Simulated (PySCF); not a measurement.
PySCF input (CCSD(T)/cc-pVDZ):

```python
from pyscf import gto, scf, mp, cc as ccmod

mol = gto.M(
    atom='''
    C    -0.02414292    1.12315603    0.01877293
    S     0.01525850   -0.70984264   -0.01186463
    H    -1.05021111    1.51794223    0.00835545
    H     0.46073541    1.53526110    0.91534586
    H     0.49019726    1.56534275   -0.84650488
    ''',
    basis='cc-pvdz',
    charge=-1,
    spin=0,
    verbose=4,
)

mf = scf.RHF(mol)
mf.conv_tol = 1e-10
mf.max_cycle = 100
mf.kernel()
mp2 = mp.MP2(mf, frozen=6).run()
cc = ccmod.CCSD(mf, frozen=6)
cc.max_cycle = 100
cc.kernel()
et = cc.ccsd_t()
print(f'E(CCSD(T)) = {cc.e_tot + et:.9f}')
```

End of the output:

```
Extra cycle  E= -437.130283115146  delta_E= 1.14e-13  |g|= 1.36e-07  |ddm|= 1.21e-06
converged SCF energy = -437.130283115146

******** <class 'pyscf.mp.mp2.RMP2'> ********
nocc = 7, nmo = 41
frozen orbitals 6
E(RMP2) = -437.412963343816  E_corr = -0.282680228670179
E(SCS-RMP2) = -437.411881137118  E_corr = -0.281598021972127
E_corr(same-spin) = -0.0664825989601018
E_corr(oppo-spin) = -0.216197629710077

******** <class 'pyscf.cc.ccsd.CCSD'> ********
CC2 = 0
CCSD nocc = 7, nmo = 41
frozen orbitals 6
max_cycle = 100
direct = 0
conv_tol = 1e-07
conv_tol_normt = 1e-05
diis_space = 6
diis_start_cycle = 0
diis_start_energy_diff = 1e+09
Init t2, MP2 energy = -437.412963343927  E_corr(MP2) -0.282680228780782
Init E_corr(CCSD) = -0.282680228780793
cycle = 1  E_corr(CCSD) = -0.303674556471758  dE = -0.0209943277  norm(t1,t2) = 0.0403149
cycle = 2  E_corr(CCSD) = -0.310235406690548  dE = -0.00656085022  norm(t1,t2) = 0.0129846
cycle = 3  E_corr(CCSD) = -0.312474942939927  dE = -0.00223953625  norm(t1,t2) = 0.0051058
cycle = 4  E_corr(CCSD) = -0.312793480134885  dE = -0.000318537195  norm(t1,t2) = 0.00117389
cycle = 5  E_corr(CCSD) = -0.312746323635934  dE = 4.7156499e-05  norm(t1,t2) = 0.000458242
cycle = 6  E_corr(CCSD) = -0.312736391705529  dE = 9.93193041e-06  norm(t1,t2) = 0.000122175
cycle = 7  E_corr(CCSD) = -0.31274060000331  dE = -4.20829778e-06  norm(t1,t2) = 5.24815e-05
cycle = 8  E_corr(CCSD) = -0.312740654604427  dE = -5.46011177e-08  norm(t1,t2) = 1.38013e-05
cycle = 9  E_corr(CCSD) = -0.312740150987417  dE = 5.03617011e-07  norm(t1,t2) = 4.64604e-06
cycle = 10  E_corr(CCSD) = -0.312740041763715  dE = 1.09223702e-07  norm(t1,t2) = 1.31553e-06
cycle = 11  E_corr(CCSD) = -0.3127399905548  dE = 5.1208915e-08  norm(t1,t2) = 2.88508e-07
CCSD converged
E(CCSD) = -437.4430231057007  E_corr = -0.3127399905547996
CCSD(T) correction = -0.00781256926838422
E(CCSD(T)) = -437.450835675
```

It need not be the lowest isomer of its formula. Whether it binds its extra electron was not tested at this geometry.
